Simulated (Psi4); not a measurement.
# BF2 (SMILES F[B]F) at UB3LYP/6-31G(d) (Cartesian functions), part 2 of 2

Psi4 1.11. Earlier steps stand in the parts before.

## (3) The distorted shape: the energy at UB3LYP/6-31G(d) (Cartesian functions)

Input file bf2.json:

```json
{
  "schema_name": "qcschema_input",
  "schema_version": 1,
  "molecule": {
    "schema_name": "qcschema_molecule",
    "schema_version": 2,
    "symbols": ["F", "B", "F"],
    "geometry": [1.10234528, -2.70188128, 0.29027894, 0.52723359, 0.45447913, 0.34260735, -1.51726111, 1.39631863, -0.67009688],
    "molecular_charge": 0,
    "molecular_multiplicity": 2,
    "fix_symmetry": "c1",
    "fix_com": true,
    "fix_orientation": true
  },
  "driver": "energy",
  "model": {
    "method": "b3lyp",
    "basis": "6-31G*"
  },
  "keywords": {
    "reference": "uks",
    "puream": false,
    "e_convergence": 1e-09,
    "d_convergence": 1e-08,
    "scf_type": "pk",
    "dft_radial_points": 99,
    "dft_spherical_points": 590,
    "maxiter": 200,
    "scf_properties": ["MULLIKEN_CHARGES", "LOWDIN_CHARGES", "MAYER_INDICES"]
  }
}
```

Run with:

```bash
$ psi4 --qcschema bf2.json -n 1 --memory 1600MB
```

stdout:

```text
Psi4 1.11 release

   => Loading Basis Set <=

    Name: 6-31G*
    Role: ORBITAL
    Keyword: BASIS

         ---------------------------------------------------------
                                   SCF
                              UKS Reference
                        1 Threads,   1525 MiB Core
         ---------------------------------------------------------

  ==> Geometry <==

    Molecular point group: c1
    Full point group: C1

    Geometry (in Bohr), charge = 0, multiplicity = 2:

       Center              X                  Y                   Z               Mass
    ------------   -----------------  -----------------  -----------------  -----------------
         F            1.102345280000    -2.701881280000     0.290278940000    18.998403162730
         B            0.527233590000     0.454479130000     0.342607350000    11.009305360000
         F           -1.517261110000     1.396318630000    -0.670096880000    18.998403162730

  Running in c1 symmetry.

  Rotational constants: A =      3.07748  B =      0.25109  C =      0.23215 [cm^-1]
  Rotational constants: A =  92260.55256  B =   7527.54293  C =   6959.70065 [MHz]
  Nuclear repulsion =   48.593030248730507

  Charge       = 0
  Multiplicity = 2
  Electrons    = 23
  Nalpha       = 12
  Nbeta        = 11

  ==> Algorithm <==

  SCF Algorithm Type is PK.
  DIIS enabled.
  MOM disabled.
  Fractional occupation disabled.
  Guess Type is SAD.
  Energy threshold   = 1.00e-09
  Density threshold  = 1.00e-08
  Integral threshold = 1.00e-12

  ==> Primary Basis <==

  Basis Set: 6-31G*
    Blend: 6-31G*
    Number of shells: 18
    Number of basis functions: 45
    Number of Cartesian functions: 45
    Spherical Harmonics?: false
    Max angular momentum: 2

  ==> DFT Potential <==

   => LibXC <=

    Version 7.1.2

   => Composite Functional: B3LYP <=

    B3LYP Hyb-GGA Exchange-Correlation Functional

    Deriv               =              1
    GGA                 =           TRUE
    Meta                =          FALSE

    Exchange Hybrid     =           TRUE
    MP2 Hybrid          =          FALSE

   => Exchange Functionals <=

    0.0800   Slater exchange
    0.7200         Becke 88

   => Exact (HF) Exchange <=

    0.2000               HF

   => Correlation Functionals <=

    0.1900   Vosko, Wilk & Nusair (VWN5_RPA)
    0.8100   Lee, Yang & Parr

   => LibXC Density Thresholds  <==

    XC_HYB_GGA_XC_B3LYP:  1.00E-15

   => Molecular Quadrature <=

    Radial Scheme          =       TREUTLER
    Pruning Scheme         =           NONE
    Nuclear Scheme         =       TREUTLER

    Blocking Scheme        =         OCTREE
    BS radius alpha        =              1
    Pruning alpha          =              1
    Radial Points          =             99
    Spherical Points       =            590
    Total Points           =         168144
    Total Blocks           =           1288
    Max Points             =            256
    Max Functions          =             45
    Weights Tolerance      =       1.00E-15

  ==> Integral Setup <==

  Using in-core PK algorithm.
   Calculation information:
      Number of atoms:                   3
      Number of AO shells:              18
      Number of primitives:             45
      Number of atomic orbitals:        45
      Number of basis functions:        45

      Integral cutoff                 1.00e-12
      Number of threads:                 1

  Performing in-core PK
  Using 1072260 doubles for integral storage.
  We computed 13819 shell quartets total.
  Whereas there are 14706 unique shell quartets.

  ==> DiskJK: Disk-Based J/K Matrices <==

    J tasked:                  Yes
    K tasked:                  Yes
    wK tasked:                  No
    Memory [MiB]:              948
    Schwarz Cutoff:          1E-12

  Cached 100.0% of DFT collocation blocks in 0.191 [GiB].

  Minimum eigenvalue in the overlap matrix is 6.0241408898E-03.
  Reciprocal condition number of the overlap matrix is 1.1868508261E-03.
    Using symmetric orthogonalization.

  ==> Pre-Iterations <==

  SCF Guess: Superposition of Atomic Densities via on-the-fly atomic UHF (no occupation information).

   -------------------------
    Irrep   Nso     Nmo
   -------------------------
     A         45      45
   -------------------------
    Total      45      45
   -------------------------

  ==> Iterations <==

                        Total Energy        Delta E     RMS |[F,P]|

   @UKS iter SAD:  -223.87252995360859   -2.23873e+02   0.00000e+00
   @UKS iter   1:  -224.42131940241109   -5.48789e-01   1.06707e-02 ADIIS/DIIS
   @UKS iter   2:  -223.92565506327438    4.95664e-01   2.79858e-02 ADIIS/DIIS
   @UKS iter   3:  -224.49367881066223   -5.68024e-01   3.92141e-03 ADIIS/DIIS
   @UKS iter   4:  -224.50155048566893   -7.87168e-03   1.72174e-03 ADIIS/DIIS
   @UKS iter   5:  -224.50344696348424   -1.89648e-03   2.45378e-04 ADIIS/DIIS
   @UKS iter   6:  -224.50351764994664   -7.06865e-05   4.12696e-05 DIIS
   @UKS iter   7:  -224.50352126763880   -3.61769e-06   1.68806e-05 DIIS
   @UKS iter   8:  -224.50352178655919   -5.18920e-07   3.11817e-06 DIIS
   @UKS iter   9:  -224.50352183051598   -4.39568e-08   1.53835e-06 DIIS
   @UKS iter  10:  -224.50352183448896   -3.97299e-09   2.33880e-07 DIIS
   @UKS iter  11:  -224.50352183461038   -1.21418e-10   4.31537e-08 DIIS
   @UKS iter  12:  -224.50352183461507   -4.68958e-12   1.77910e-08 DIIS
   @UKS iter  13:  -224.50352183461564   -5.68434e-13   2.26222e-09 DIIS
  Energy and wave function converged.

  ==> Post-Iterations <==

   Electrons on quadrature grid:
      Nalpha   =   11.9999994841 ; deviation = -5.159e-07
      Nbeta    =   10.9999994629 ; deviation = -5.371e-07
      Ntotal   =   22.9999989469 ; deviation = -1.053e-06

   @Spin Contamination Metric:   3.018270734E-03
   @S^2 Expected:                7.500000000E-01
   @S^2 Observed:                7.530182707E-01
   @S   Expected:                5.000000000E-01
   @S   Observed:                5.000000000E-01

    Orbital Energies [Eh]
    ---------------------

    Alpha Occupied:

       1A    -24.781252     2A    -24.671407     3A     -6.934302
       4A     -1.280941     5A     -1.114146     6A     -0.609914
       7A     -0.518635     8A     -0.513850     9A     -0.460865
      10A     -0.371458    11A     -0.371319    12A     -0.278647

    Alpha Virtual:

      13A     -0.061243    14A      0.063464    15A      0.145950
      16A      0.363419    17A      0.373890    18A      0.413883
      19A      0.515995    20A      1.028851    21A      1.056198
      22A      1.073772    23A      1.102251    24A      1.122990
      25A      1.267897    26A      1.290200    27A      1.290220
      28A      1.334192    29A      1.344805    30A      1.611152
      31A      1.647856    32A      1.733188    33A      1.790476
      34A      1.819114    35A      1.879870    36A      1.891831
      37A      2.013657    38A      2.051819    39A      2.304191
      40A      2.363845    41A      2.596173    42A      3.122641
      43A      3.408167    44A      3.865000    45A      4.184930

    Beta Occupied:

       1A    -24.779064     2A    -24.665957     3A     -6.920632
       4A     -1.275816     5A     -1.100754     6A     -0.601708
       7A     -0.511814     8A     -0.509033     9A     -0.429409
      10A     -0.367330    11A     -0.362413

    Beta Virtual:

      12A     -0.123093    13A     -0.026394    14A      0.086848
      15A      0.166407    16A      0.387349    17A      0.391850
      18A      0.445551    19A      0.530742    20A      1.035826
      21A      1.067243    22A      1.082770    23A      1.141574
      24A      1.159810    25A      1.272870    26A      1.306732
      27A      1.315025    28A      1.352706    29A      1.355605
      30A      1.620812    31A      1.667570    32A      1.739534
      33A      1.793945    34A      1.824588    35A      1.881884
      36A      1.894841    37A      2.036320    38A      2.061283
      39A      2.318996    40A      2.374718    41A      2.616917
      42A      3.129057    43A      3.436878    44A      3.870378
      45A      4.188938

    Final Occupation by Irrep:
              A
    DOCC [    11 ]
    SOCC [     1 ]
    NA   [    12 ]
    NB   [    11 ]

  @UKS Final Energy:  -224.50352183461564

   => Energetics <=

    Nuclear Repulsion Energy =             48.5930302487305070
    One-Electron Energy =                -408.3196415937170514
    Two-Electron Energy =                 155.3430216204022258
    DFT Exchange-Correlation Energy =     -20.1199321100313107
    Empirical Dispersion Energy =           0.0000000000000000
    VV10 Nonlocal Energy =                  0.0000000000000000
    Total Energy =                       -224.5035218346156398

  UHF NO Occupations:
  HONO-2 :   10  A 1.9996551
  HONO-1 :   11  A 1.9989057
  HONO-0 :   12  A 1.0000000
  LUNO+0 :   13  A 0.0010943
  LUNO+1 :   14  A 0.0003449
  LUNO+2 :   15  A 0.0000501
  LUNO+3 :   16  A 0.0000095

Computation Completed

Properties will be evaluated at   0.000000,   0.000000,   0.000000 [a0]

Properties computed using the SCF density matrix

 Multipole Moments:

 ------------------------------------------------------------------------------------
     Multipole            Electronic (a.u.)      Nuclear  (a.u.)        Total (a.u.)
 ------------------------------------------------------------------------------------

 L = 1.  Multiply by 2.5417464519 to convert [e a0] to [Debye]
 Dipole X            :          0.9570937           -1.0980745           -0.1409808
 Dipole Y            :         10.1953907           -9.4776682            0.7177225
 Dipole Z            :          1.7116196           -1.7053247            0.0062949
 Magnitude           :                                                    0.7314648

 ------------------------------------------------------------------------------------
  Mulliken Charges: (a.u.)
   Center  Symbol    Alpha    Beta     Spin     Total
       1     F     4.74552  4.61237  0.13315 -0.35788
       2     B     2.67454  1.83108  0.84346  0.49438
       3     F     4.57994  4.55655  0.02339 -0.13650

   Total alpha = 12.00000, Total beta = 11.00000, Total charge = -0.00000

  Lowdin Charges: (a.u.)
   Center  Symbol    Alpha    Beta     Spin     Total
       1     F     4.70850  4.56673  0.14176 -0.27523
       2     B     2.76562  1.95713  0.80849  0.27726
       3     F     4.52589  4.47614  0.04975 -0.00202

  Total alpha = 12.00000, Total beta = 11.00000, Total charge = -0.00000

  Mayer Bond Indices:

  Total Bond Index:
  Irrep: 1 Size: 3 x 3

                 1                   2                   3

    1     0.00000000000000     0.97939279212084     0.02465574260558
    2     0.97939279212084     0.00000000000000     1.31565670410008
    3     0.02465574260558     1.31565670410008     0.00000000000000

  Alpha Contribution:
  Irrep: 1 Size: 3 x 3

                 1                   2                   3

    1     0.00000000000000     0.40064279121350     0.01291598838117
    2     0.40064279121350     0.00000000000000     0.62474330624008
    3     0.01291598838117     0.62474330624008     0.00000000000000

  Beta Contribution:
  Irrep: 1 Size: 3 x 3

                 1                   2                   3

    1     0.00000000000000     0.57875000090734     0.01173975422441
    2     0.57875000090734     0.00000000000000     0.69091339786000
    3     0.01173975422441     0.69091339786000     0.00000000000000

  Atomic Valences:

 #  #
 Irrep: 1
      1:    1.004048534726419
      2:    2.295049496220918
      3:    1.340312446705662

	total time  =          6 seconds =       0.10 minutes

    Psi4 run time: 0:00:06.10
```

The result, in JSON:

```text
{
 "driver": "energy",
 "model": {
  "method": "b3lyp",
  "basis": "6-31G*"
 },
 "success": true,
 "return_result": -224.50352183461564,
 "properties": {
  "calcinfo_nbasis": 45,
  "calcinfo_nmo": 45,
  "calcinfo_nalpha": 12,
  "calcinfo_nbeta": 11,
  "calcinfo_natom": 3,
  "nuclear_repulsion_energy": 48.59303024873051,
  "return_energy": -224.50352183461564,
  "scf_one_electron_energy": -408.31964159371705,
  "scf_two_electron_energy": 155.34302162040223,
  "scf_xc_energy": -20.11993211003131,
  "scf_dipole_moment": [-0.14098084237478814, 0.7177224630602996, 0.006294911989103369],
  "scf_total_energy": -224.50352183461564,
  "scf_iterations": 13
 }
}
```

Wall time 7.2 s (1 thread of Intel Xeon Platinum 8375C at 2.90GHz (Ice Lake), shared host); peak memory 0.41 GiB.

## (4) What came out

The summary covers parts 1 to 2.

Level: UB3LYP/6-31G* (Cartesian functions).

```
                                                         quantity          value
                                        first shape: total energy  -224.56162 Eh
                                       first shape: dipole moment         0.23 D
                  first shape: HOMO energy (highest over α and β)       -6.40 eV
                   first shape: LUMO energy (lowest over α and β)       -1.97 eV
                                                first shape: ⟨S²⟩          0.751
                            first shape: largest force on an atom     0.453 eV/Å
                                    distorted shape: total energy  -224.50352 Eh
                                   distorted shape: dipole moment         1.86 D
              distorted shape: HOMO energy (highest over α and β)       -7.58 eV
               distorted shape: LUMO energy (lowest over α and β)       -3.35 eV
                                            distorted shape: ⟨S²⟩          0.753
energy change with the F1–B2 bond stretched from 1.306 to 1.698 Å       1.581 eV
```

In words: With the F1–B2 bond stretched from 1.306 to 1.698 Å the energy rises by 1.58 eV (153 kJ/mol). The first shape isn't relaxed at this level, so the change isn't measured from a minimum. The largest force (first shape) is 0.45 eV/Å: the shape isn't a stationary point for this species at this level.
